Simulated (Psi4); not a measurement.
# C3O2 (carbon suboxide) at 4 levels

Aim: a comparison of 4 runs (PBE/6-311+G**, SVWN5/6-311+G**, TPSS/6-311+G**, revPBE/6-311+G**) of C3O2 (carbon suboxide). 

Program for the calculation: Psi4 1.11.

### 1 The structure to begin with

C3O2: 5 atoms, total charge 0, spin state singlet. SMILES: `O=C=C=C=O`. The O1–C2 distance was set to 2.080 Å, away from the relaxed value. At this shape the atoms don't form one bonded unit as the SMILES string has it.

Bond lengths: C2–C3 1.272 Å, C3–C4 1.272 Å, C4–O5 1.155 Å. Angles: C2–C3–C4 179.9°, C3–C4–O5 180.0°. A long bond or contact: O1–C2 2.080 Å.

### 2 A single-point energy at PBE/6-311+G(d,p) (run 1)

File c3o2.xyz:

```xyz
5
C3O2
O      0.423875    -2.848205     1.733119
C      0.166300    -1.090000     0.652600
C      0.008600    -0.014800    -0.008100
C     -0.146600     1.060500    -0.669200
O     -0.287900     2.037500    -1.269700
```

File job.py:

```python
import psi4

psi4.set_memory(1600000000)
psi4.set_num_threads(1)
psi4.set_output_file('run.log', False)

with open('c3o2.xyz') as f:
    atoms = ''.join(f.readlines()[2:])
molecule = psi4.geometry('0 1\n' + atoms + 'symmetry c1')

psi4.set_options({
    'basis': '6-311+G**',
    'reference': 'rks',
    'puream': True,
    'e_convergence': 1e-09,
    'd_convergence': 1e-08,
    'scf_type': 'pk',
    'dft_radial_points': 99,
    'dft_spherical_points': 590,
})

E, wfn = psi4.energy('pbe', return_wfn=True)
psi4.oeprop(wfn, 'LOWDIN_CHARGES', 'DIPOLE', 'QUADRUPOLE')
print(f'total energy {E:.8f} hartree = {E * 27.211386:.5f} eV')
for k, v in sorted(psi4.core.scalar_variables().items()):
    print(f'{k:45s} {v:18.10f}')
```

The run is started by

```sh
python job.py
```

run.log:

```text
[...]
  Running in c1 symmetry.
[...]
  Nuclear repulsion =  107.909936472964489
[...]
  Multiplicity = 1
[...]
  Nalpha       = 17
  Nbeta        = 17
[...]
    Number of basis functions: 110
[...]
   @RKS iter   1:  -263.97519343377814   -5.88170e-01   6.97391e-03 ADIIS/DIIS
[...]
   @RKS iter  17:  -264.25203327019216   -1.47793e-12   5.17507e-09 DIIS
[...]
  @RKS Final Energy:  -264.25203327019216
   => Energetics <=
    Nuclear Repulsion Energy =            107.9099364729644890
    One-Electron Energy =                -572.2845816327005650
    Two-Electron Energy =                 232.8765473412246649
    DFT Exchange-Correlation Energy =     -32.7539354516807535
    Empirical Dispersion Energy =           0.0000000000000000
    VV10 Nonlocal Energy =                  0.0000000000000000
    Total Energy =                       -264.2520332701921575
[...]
 Multipole Moments:
 ------------------------------------------------------------------------------------
     Multipole            Electronic (a.u.)      Nuclear  (a.u.)        Total (a.u.)
 ------------------------------------------------------------------------------------
 L = 1.  Multiply by 2.5417464519 to convert [e a0] to [Debye]
 Dipole X            :         -0.2330179            0.0002979           -0.2327200
 Dipole Y            :          1.5945050           -0.0019875            1.5925176
 Dipole Z            :         -0.9800004            0.0012209           -0.9787795
 Magnitude           :                                                    1.8836879
 L = 2.  Multiply by 1.3450342976 to convert [e a0^2] to [Debye ang]
 Quadrupole XX       :        -28.7467030            8.3893678          -20.3573352
 Quadrupole XY       :         58.4759417          -57.5744598            0.9014819
[...]
```

On the terminal:

```text
Memory set to   1.490 GiB by Python driver.
  Threads set to 1 by Python driver.
total energy -264.25203327 hartree = -7190.66408 eV
CURRENT ENERGY                                   -264.2520332702
CURRENT REFERENCE ENERGY                         -264.2520332702
DD SOLVATION ENERGY                                 0.0000000000
DFT FUNCTIONAL TOTAL ENERGY                      -264.2520332702
DFT TOTAL ENERGY                                 -264.2520332702
DFT VV10 ENERGY                                     0.0000000000
DFT XC ENERGY                                     -32.7539354517
GRID ELECTRONS ALPHA                               16.9999999810
GRID ELECTRONS BETA                                16.9999999810
GRID ELECTRONS TOTAL                               33.9999999621
NUCLEAR REPULSION ENERGY                          107.9099364730
ONE-ELECTRON ENERGY                              -572.2845816327
PCM POLARIZATION ENERGY                             0.0000000000
PE ENERGY                                           0.0000000000
SCF ITERATION ENERGY                             -264.2520332702
SCF ITERATIONS                                     17.0000000000
SCF TOTAL ENERGY                                 -264.2520332702
TWO-ELECTRON ENERGY                               232.8765473412
XC GRID RADIAL POINTS                              99.0000000000
XC GRID SPHERICAL POINTS                          590.0000000000
XC GRID TOTAL POINTS                           284468.0000000000
```

It took 20 s on 1 thread of Intel Xeon Platinum 8488C (Sapphire Rapids), shared host; peak memory 0.52 GiB.

### 3 Energy and forces at SVWN5/6-311+G(d,p) (run 2)

File c3o2.py:

```python
import psi4

psi4.set_memory(1600000000)
psi4.set_num_threads(1)
psi4.set_output_file('output.dat', False)

m = psi4.geometry("""
0 1
O      0.80100766    -5.38232740     3.27512025
C      0.31426145    -2.05980148     1.23323527
C      0.01625164    -0.02796795    -0.01530678
C     -0.27703385     2.00405456    -1.26460472
O     -0.54405215     3.85031698    -2.39938526
units bohr
symmetry c1
no_reorient
no_com
""")

options = {'basis': '6-311+G**', 'puream': True, 'e_convergence': 1e-09, 'd_convergence': 1e-08, 'scf_type': 'pk', 'dft_radial_points': 99, 'dft_spherical_points': 590}
psi4.set_options(options)

e, wfn = psi4.gradient('scf', dft_functional={"name": "SVWN5", "x_functionals": {"LDA_X": {}}, "c_functionals": {"LDA_C_VWN": {}}}, return_wfn=True)
psi4.oeprop(wfn, 'MULLIKEN_CHARGES', 'MAYER_INDICES', 'LOWDIN_CHARGES')
print('gradient / Eh bohr^-1')
print(e.np.round(6))
print(f'energy = {wfn.energy():.10f} Eh')
for k, v in sorted(psi4.core.scalar_variables().items()):
    print(f'{k:45s} {v:18.10f}')
```

The run is started by

```sh
python c3o2.py
```

output.dat:

```text
[...]
  Running in c1 symmetry.
[...]
  Nuclear repulsion =  107.909936484220680
[...]
  Multiplicity = 1
[...]
  Nalpha       = 17
  Nbeta        = 17
[...]
    Number of basis functions: 110
[...]
   @RKS iter   1:  -262.13499006210168   -5.52409e-01   7.13395e-03 ADIIS/DIIS
[...]
   @RKS iter  20:  -262.42749158265843   -7.17364e-11   4.51182e-09 DIIS
[...]
    Orbital Energies [Eh]
    ---------------------
    Doubly Occupied:
       1A    -18.754085     2A    -18.664794     3A     -9.985479
       4A     -9.957966     5A     -9.880230     6A     -1.114088
       7A     -0.810602     8A     -0.792463     9A     -0.699221
      10A     -0.536908    11A     -0.499393    12A     -0.499393
      13A     -0.387479    14A     -0.359461    15A     -0.359461
      16A     -0.248832    17A     -0.248832
[...]
  @RKS Final Energy:  -262.42749158265843
   => Energetics <=
    Nuclear Repulsion Energy =            107.9099364842206796
    One-Electron Energy =                -572.0440832783815495
    Two-Electron Energy =                 232.5190871101518724
    DFT Exchange-Correlation Energy =     -30.8124318986494607
    Empirical Dispersion Energy =           0.0000000000000000
    VV10 Nonlocal Energy =                  0.0000000000000000
    Total Energy =                       -262.4274915826584333
[...]
  -Total Gradient:
     Atom            X                  Y                   Z
    ------   -----------------  -----------------  -----------------
       1        0.014952975648    -0.102053385542     0.062717650710
       2       -0.010831913753     0.074132016017    -0.045563714749
       3       -0.007967117895     0.054299229900    -0.033360036406
       4        0.004008526192    -0.027430548308     0.016844823460
       5       -0.000162577867     0.001053433312    -0.000639180147
[...]
```

On the terminal:

```text
Memory set to   1.490 GiB by Python driver.
  Threads set to 1 by Python driver.
gradient / Eh bohr^-1
[[ 0.014953 -0.102053  0.062718]
 [-0.010832  0.074132 -0.045564]
 [-0.007967  0.054299 -0.03336 ]
 [ 0.004009 -0.027431  0.016845]
 [-0.000163  0.001053 -0.000639]]
energy = -262.4274915827 Eh
CURRENT ENERGY                                   -262.4274915827
CURRENT REFERENCE ENERGY                         -262.4274915827
DD SOLVATION ENERGY                                 0.0000000000
DFT FUNCTIONAL TOTAL ENERGY                      -262.4274915827
DFT TOTAL ENERGY                                 -262.4274915827
DFT VV10 ENERGY                                     0.0000000000
DFT XC ENERGY                                     -30.8124318986
GRID ELECTRONS ALPHA                               16.9999999820
GRID ELECTRONS BETA                                16.9999999820
GRID ELECTRONS TOTAL                               33.9999999639
NUCLEAR REPULSION ENERGY                          107.9099364842
ONE-ELECTRON ENERGY                              -572.0440832784
PCM POLARIZATION ENERGY                             0.0000000000
PE ENERGY                                           0.0000000000
SCF ITERATION ENERGY                             -262.4274915827
SCF ITERATIONS                                     20.0000000000
SCF TOTAL ENERGY                                 -262.4274915827
TWO-ELECTRON ENERGY                               232.5190871102
XC GRID RADIAL POINTS                              99.0000000000
XC GRID SPHERICAL POINTS                          590.0000000000
XC GRID TOTAL POINTS                           284471.0000000000
```

Run time: 18 s. Hardware: 1 thread of Intel Xeon Platinum 8488C (Sapphire Rapids), shared host; peak memory 0.52 GiB.

### 4 A single-point energy at TPSS/6-311+G(d,p) (run 3)

c3o2.xyz is that of step 2.

File job.py:

```python
import psi4

psi4.set_memory(1600000000)
psi4.set_num_threads(1)
psi4.set_output_file('c3o2.out', False)

with open('c3o2.xyz') as f:
    atoms = ''.join(f.readlines()[2:])
molecule = psi4.geometry('0 1\n' + atoms + 'symmetry c1\nno_reorient\nno_com')

options = {'basis': '6-311+G**', 'puream': True, 'e_convergence': 1e-09, 'd_convergence': 1e-08, 'scf_type': 'pk', 'dft_radial_points': 99, 'dft_spherical_points': 590}
psi4.set_options(options)

e_tot, wfn = psi4.energy("tpss", return_wfn=True)
psi4.oeprop(wfn, "LOWDIN_CHARGES", "QUADRUPOLE", "DIPOLE")
print('E =', round(e_tot, 9))
```

The run is started by

```sh
python job.py
```

c3o2.out:

```text
[...]
  Running in c1 symmetry.
[...]
  Nuclear repulsion =  107.909936472964489
[...]
  Multiplicity = 1
[...]
  Nalpha       = 17
  Nbeta        = 17
[...]
    Number of basis functions: 110
[...]
   @RKS iter   1:  -264.32910754493190   -6.58926e-01   6.71272e-03 ADIIS/DIIS
[...]
   @RKS iter  14:  -264.57784359140373   -1.53477e-12   1.64214e-09 DIIS
[...]
  @RKS Final Energy:  -264.57784359140373
   => Energetics <=
    Nuclear Repulsion Energy =            107.9099364729644890
    One-Electron Energy =                -572.3570626871733111
    Two-Electron Energy =                 232.9775255511336809
    DFT Exchange-Correlation Energy =     -33.1082429283285720
    Empirical Dispersion Energy =           0.0000000000000000
    VV10 Nonlocal Energy =                  0.0000000000000000
    Total Energy =                       -264.5778435914037345
[...]
 Multipole Moments:
 ------------------------------------------------------------------------------------
     Multipole            Electronic (a.u.)      Nuclear  (a.u.)        Total (a.u.)
 ------------------------------------------------------------------------------------
 L = 1.  Multiply by 2.5417464519 to convert [e a0] to [Debye]
 Dipole X            :         -2.6131278            2.3765196           -0.2366082
 Dipole Y            :         14.3776343          -12.7583726            1.6192618
 Dipole Z            :         -7.7210421            6.7258225           -0.9952196
 Magnitude           :                                                    1.9153209
 L = 2.  Multiply by 1.3450342976 to convert [e a0^2] to [Debye ang]
 Quadrupole XX       :        -28.8370545            8.5554809          -20.2815736
 Quadrupole XY       :         59.5763364          -58.4662399            1.1100965
[...]
```

On the terminal:

```text
Memory set to   1.490 GiB by Python driver.
  Threads set to 1 by Python driver.
E = -264.577843591
```

Run time: 35 s. Hardware: 1 thread of Intel Xeon Platinum 8488C (Sapphire Rapids), shared host; peak memory 0.53 GiB.

### 5 Energy and forces at revPBE/6-311+G(d,p) (run 4)

File input.inp:

```
memory 1600 MB

molecule {
  0 1
  O      0.423875    -2.848205     1.733119
  C      0.166300    -1.090000     0.652600
  C      0.008600    -0.014800    -0.008100
  C     -0.146600     1.060500    -0.669200
  O     -0.287900     2.037500    -1.269700
  symmetry c1
}

set basis 6-311+G**
set puream true
set e_convergence 1e-09
set d_convergence 1e-08
set scf_type pk
set dft_radial_points 99
set dft_spherical_points 590

e, wfn = gradient('revpbe', return_wfn=True)
oeprop(wfn, 'DIPOLE', 'WIBERG_LOWDIN_INDICES', 'MAYER_INDICES')
```

The run is started by

```sh
psi4 input.inp input.out -n 1
```

input.out:

```text
[...]
  Running in c1 symmetry.
[...]
  Nuclear repulsion =  107.909936472964489
[...]
  Multiplicity = 1
[...]
  Nalpha       = 17
  Nbeta        = 17
[...]
    Number of basis functions: 110
[...]
   @RKS iter   1:  -264.21249913985804   -6.05173e-01   6.84074e-03 DIIS/ADIIS
[...]
   @RKS iter  15:  -264.47883989774732   -1.59162e-12   3.91918e-09 DIIS
[...]
    Orbital Energies [Eh]
    ---------------------
    Doubly Occupied:
       1A    -18.907378     2A    -18.814974     3A    -10.091010
       4A    -10.057917     5A     -9.982820     6A     -1.115418
       7A     -0.810197     8A     -0.795063     9A     -0.693772
      10A     -0.531141    11A     -0.487267    12A     -0.487267
      13A     -0.375162    14A     -0.346978    15A     -0.346978
      16A     -0.237700    17A     -0.237700
[...]
  @RKS Final Energy:  -264.47883989774732
   => Energetics <=
    Nuclear Repulsion Energy =            107.9099364729644890
    One-Electron Energy =                -572.3014681074384953
    Two-Electron Energy =                 232.9103194490523663
    DFT Exchange-Correlation Energy =     -32.9976277123256523
    Empirical Dispersion Energy =           0.0000000000000000
    VV10 Nonlocal Energy =                  0.0000000000000000
    Total Energy =                       -264.4788398977473207
[...]
  -Total Gradient:
     Atom            X                  Y                   Z
    ------   -----------------  -----------------  -----------------
       1        0.013241647005    -0.090367762515     0.055536042936
       2       -0.011399850767     0.077969249826    -0.047920271470
       3       -0.007725414234     0.052912995577    -0.032513603106
       4        0.003110430849    -0.021279048573     0.013066921919
       5        0.002773115897    -0.019235295691     0.011830826148
[...]
```

Wall time 23 s (1 thread of Intel Xeon Platinum 8488C (Sapphire Rapids), shared host); peak memory 0.53 GiB.

### 6 All runs side by side

```tsv
run	level	task	energy (Eh)	dipole moment (D)	HOMO energy (eV)	LUMO energy (eV)	wall time
1	PBE/6-311+G**	energy	-264.252033	4.79	-6.55	-5.56	20 s
2	SVWN5/6-311+G**	gradient	-262.427492	4.75	-6.77	-5.86	18 s
3	TPSS/6-311+G**	energy	-264.577844	4.87	-6.60	-5.32	35 s
4	revPBE/6-311+G**	gradient	-264.478840	4.80	-6.47	-5.45	23 s
```

### 7 Summary of results

```
                       quantity          value
            run 4: total energy  -264.47884 Eh
           run 4: dipole moment         4.80 D
             run 4: HOMO energy       -6.47 eV
             run 4: LUMO energy       -5.45 eV
           run 4: HOMO–LUMO gap        1.02 eV
run 4: largest force on an atom     5.497 eV/Å
```

**Reading.** The dipole moment runs from 4.75 D (SVWN5/6-311+G**) to 4.87 D (TPSS/6-311+G**). The HOMO–LUMO gap runs from 0.91 eV (SVWN5/6-311+G**) to 1.28 eV (TPSS/6-311+G**). Totals of different functionals can't be ranked against each other. All runs together took 96 s, the longest 35 s.
